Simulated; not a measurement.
A run for the program: U-r2SCAN/cc-pV(T+d)Z on AlH, a point of a bond scan (R = 2.244 Å). Files ending in .json are basis or fitting sets from the Basis Set Exchange.

Input:
```yaml
crystal:
  periodic: [false, false, false]
  atoms:
    - {symbol: Al, position_ang: [-0.00000000, -0.00000000, -0.11871804]}
    - {symbol: H, position_ang: [0.00000000, 0.00000000, 2.12505300]}
basis:
  gaussian:
    orbitals: cc-pV_T+d_Z.json
hamiltonian:
  xc: {name: r2SCAN}
magnetization: {spin_polarized: true, initial_magnetization: 0}
```

Output:

```
WARN dft: RAYON_NUM_THREADS=2 ignored (pool sized by the plan → 2); use --threads N
Functional definition: r2SCAN
integrals: 0.01 GiB planned
346 factors; their error is unknown
mean field: 0.13 GiB planned
mean field evaluation 1: about -6608.9428 eV, gradient 9.2e0 eV
mean field evaluation 2: about -6607.0667 eV, gradient 1.4e1 eV
mean field evaluation 4: about -6610.0565 eV, gradient 3.0e-1 eV
mean field evaluation 8: about -6610.0490 eV, gradient 6.3e-3 eV
mean field evaluation 16: about -6610.0140 eV, gradient 5.1e-1 eV
mean field -6610.04899175 eV, -242.9148199946 hartree, gradient 7.5e-6 eV, S^2 0.000000; 1 other end points of the search recorded, 0 dependent functions left out
reference -6610.04900429 eV, -242.9148204554 hartree; 7, 7 occupied and 46, 46 virtual orbitals, 346 factors
Total energy: -6610.04900429 eV, -242.9148204554 hartree
```

The run converged.

Cost: very roughly 1.8 core-seconds.
